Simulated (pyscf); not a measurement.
Single points on ωB97X-D3(BJ)/def2-SVP structures (PySCF, gas phase). Correlated levels are frozen-core, on RHF or UHF. ΔMP2 is the change of the MP2 total energy from the triple- to the quadruple-zeta basis.

For HO–Al(SiH₃)–Cl (SMILES [OH][Al]([SiH3])[Cl]) -> Al–Cl (SMILES [Al][Cl]) [singlet] + HO–SiH₃ (SMILES O[SiH3]), a 1,1-elimination (singlet surface; Al–O, Al–Si broken, O–Si formed), PBE/def2-TZVP gives ΔE‡ = 141.3 kJ/mol and ΔE = +124.8 kJ/mol (zero: the reactant's lowest structure found, which keeps one small imaginary mode of 26i cm⁻¹ and so isn't quite a minimum). In which direction and how far do r²SCAN/def2-TZVP, B3LYP-D3(BJ)/def2-TZVP, CCSD(T)/def2-TZVPP + ΔMP2(QZVPP) move these?

r²SCAN: ΔE‡ = 156.7 kJ/mol, ΔE = +142.7 kJ/mol; B3LYP-D3(BJ): ΔE‡ = 158.3 kJ/mol, ΔE = +116.4 kJ/mol; CCSD(T): ΔE‡ = 165.6 kJ/mol, ΔE = +121.7 kJ/mol. PBE's barrier lies under all of them, by 15.4 to 24.3 kJ/mol. Its reaction energy lies among theirs. On the product side the descent ends in an adduct with a Al–O contact, 42.4 kJ/mol under the separated species and 72.1 kJ/mol under the saddle at ωB97X-D3(BJ)/def2-TZVP. What is counted as broken (Al–O) persists as a longer contact in the product adduct; parting that adduct is a step of its own. HO–Al(SiH₃)–Cl lies 103.2 kJ/mol over its isomer H₃Si–O–AlH–Cl (electronic energy, ωB97M-D3(BJ)/def2-TZVP). This is the saddle that the search found; another between the same sides may lie lower. The CCSD(T) − MP2 part came from the unnamed code, without density fitting, on the same reference.
